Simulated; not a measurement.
Input file for the program: R-PBE/def2-TZVPPD on CH3F (SMILES CF) with ghost functions, monomers drawn apart or pushed together. Files ending in .json are basis or fitting sets from the Basis Set Exchange.

Input:
```yaml
crystal:
  periodic: [false, false, false]
  atoms:
    - {symbol: C, position_ang: [0.22924246, -0.55935229, 3.96824435]}
    - {symbol: F, position_ang: [1.46378251, -0.18573129, 3.42548491]}
    - {symbol: H, position_ang: [-0.07267118, 0.20244623, 4.68752755]}
    - {symbol: H, position_ang: [-0.48979557, -0.63247193, 3.15342736]}
    - {symbol: H, position_ang: [0.35184798, -1.52139700, 4.46657760]}
basis:
  gaussian:
    orbitals: def2-TZVPPD.json
    ghost_atoms:
      - {symbol: N, position_ang: [0.00140146, -0.17523242, 0.29841784]}
      - {symbol: H, position_ang: [0.23762390, -0.88215015, -0.38847313]}
      - {symbol: H, position_ang: [-0.14930473, 0.69280266, -0.20278622]}
      - {symbol: H, position_ang: [0.81220576, -0.04631168, 0.89496808]}
hamiltonian:
  xc: {name: PBE}
scf: {lower_state_search: off}
```

It printed:

```
WARN dft: RAYON_NUM_THREADS=1 ignored (pool sized by the plan → 1); use --threads N
Functional definition: PBE
these checks for a lower state are left out or cut short: stability, starts, cluster_reference, orbital_swaps, neighbouring_geometries, increment
integrals: 0.08 GiB planned
881 factors; their error is unknown
mean field: 0.77 GiB planned
mean field evaluation 1: about -3796.2540 eV, gradient 4.2e1 eV
mean field evaluation 2: about -3793.2654 eV, gradient 5.4e1 eV
mean field evaluation 4: about -3800.0645 eV, gradient 3.4e0 eV
mean field evaluation 8: about -3800.0621 eV, gradient 4.3e-2 eV
mean field evaluation 16: about -3800.0621 eV, gradient 1.3e-6 eV
mean field -3800.06205416 eV, -139.6497047158 hartree, gradient 1.3e-6 eV, S^2 0.000000; 0 other end points of the search recorded, 0 dependent functions left out
reference -3800.06209463 eV, -139.6497062031 hartree; 9, 9 occupied and 207, 207 virtual orbitals, 881 factors
Total energy: -3800.06209463 eV, -139.6497062031 hartree
Checks for a lower state left out: stability, starts, cluster_reference, orbital_swaps, neighbouring_geometries, increment
```

The run converged.

Cost: about 1.7 core-seconds (a rough figure).
